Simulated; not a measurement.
Calculated with an electronic-structure code (gas phase, PBE0-D4/def2-TZVP geometries, no zero-point term in ΔE). CCSD(T)/CBS adds triple-zeta CCSD(T) − MP2 to the extrapolated MP2 energy (def2 sets, frozen cores). DFT in def2-TZVPP. B3LYP here is the variant with VWN-RPA as its local correlation; programs differ in this. HSE06 is defined as in plane-wave codes. Each species was taken in one conformer, which may not be the lowest.

Reaction (isomerisation): `FC1=CCN1` → `CC(F)=C=N`

| level | ΔE (kJ/mol) | difference from CCSD(T)/CBS |
| --- | --- | --- |
| PBE-D4 | -14.1 | -5.4 |
| B3LYP-D4 | -29.8 | -21.1 |
| r2SCANh-D4 | -12.7 | -4.0 |
| HSE06-D4 | -2.0 | 6.7 |
| BHLYP-D4 | -18.9 | -10.2 |
| ωB97M-V | -10.0 | -1.3 |
| B2PLYP | -22.5 | -13.8 |
| PBE-QIDH | 6.2 | 14.9 |
| PBE | -15.5 | -6.8 |
| HSE06 | -2.8 | 5.9 |
| LC-ωPBE | 6.5 | 15.2 |
| SCS-MP2/def2-TZVPP | -8.7 | 0.0 |
| HF/def2-QZVPP | -23.0 | -14.3 |
| SCS-MP2/def2-QZVPP | -7.2 | 1.5 |
| MP2/CBS(def2) | 2.4 | 11.1 |
| CCSD/CBS(def2) | -8.6 | 0.1 |
| CCSD(T)/CBS | -8.7 | 0 |

Largest T1 diagnostic among the species: 0.013.

At CCSD(T), def2-SVP lies −3.7 kJ/mol from the extrapolated value and def2-TZVPP −2.7 kJ/mol. In def2-TZVPP, CCSD(T) changes the Hartree–Fock value by +11.9 kJ/mol (the triples alone add −0.1 kJ/mol) and MP2 changes it by +23.0 kJ/mol.

CCSD(T)/CBS has its own doubt, a few kJ/mol and more with outer-core shells, so smaller differences from it don't rank the levels.

Wall-clock times of runs on species here (9 atoms): PBE0-D4/def2-TZVPP single point (2 runs), 2.8 to 3 s each; B3LYP-D4/def2-TZVPP single point (2 runs), 4.4 to 4.8 s each; wB97M-V/def2-TZVPP single point (2 runs), 12 to 13 s each; PBE0-D4/def2-TZVP vibrational analysis (2 runs), 2.3 to 2.5 min each. They ran on 2 threads of Arm Neoverse V1 or Arm Neoverse V2. The hosts were shared with other jobs. The program was a development build.
